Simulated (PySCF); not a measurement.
Gas-phase reaction: 2 CH₂F + 2 CHF = C₄H₆ (cyclic) + 4 F

Energies from PySCF, thermal terms from the rigid-rotor harmonic-oscillator model, ideal gas at 1 bar. † marks an energy on the PBE0/def2-TZVP geometry and frequencies; other levels use their own. MP2 and CCSD(T) freeze the core. 6-31G* has spherical d functions here. Open shells (unrestricted): CH₂F (multiplicity 2), F (multiplicity 2, electronic degeneracy 6); the rest are closed-shell singlets. Spin-orbit splitting is ignored; it lowers the true energy and changes the entropy of F. B3LYP is the form with VWN-RPA correlation. CH₂F, CHF: computed as isolated molecules; such fragments, hydroxides, amides, oligomers or adducts are transient or little studied in the gas. MP2 isn't extrapolated to the basis-set limit; its ΔH°(298 K) is 172.5 kJ in def2-SVP and 241.2 kJ in def2-TZVPP. CCSD(T) isn't extrapolated to the basis-set limit; its ΔH°(298 K) is 160.5 kJ in def2-SVP and 224.2 kJ in def2-TZVPP. The harmonic model lacks anharmonicity and excited electronic states, which grow with temperature; levels with a mode under 35 cm⁻¹ are left out.

```csv
level,"ΔE electronic, kJ","ΔH°(298 K), kJ","ΔS°(298 K), J/K","ΔG°(1000 K), kJ"
B3LYP/6-31G*,238,267,-14,275
B3LYP/def2-TZVP†,250,279,-15,289
BLYP/def2-TZVP†,325,354,-15,364
CCSD(T)/def2-SVP†,132,161,-15,170
HF/def2-TZVP†,-80,-51,-15,-41
M06-2X/def2-TZVP†,223,251,-15,261
MP2/def2-TZVPP†,212,241,-15,251
PBE/def2-SVP,297,325,-15,334
r2SCAN/def2-TZVP†,227,256,-15,266
LDA/def2-TZVP†,417,446,-15,456
ωB97M-V/def2-TZVP†,230,259,-15,269
```
ΔH° is lowest at HF/def2-TZVP† and highest at LDA/def2-TZVP†. No reference value is set beside these.
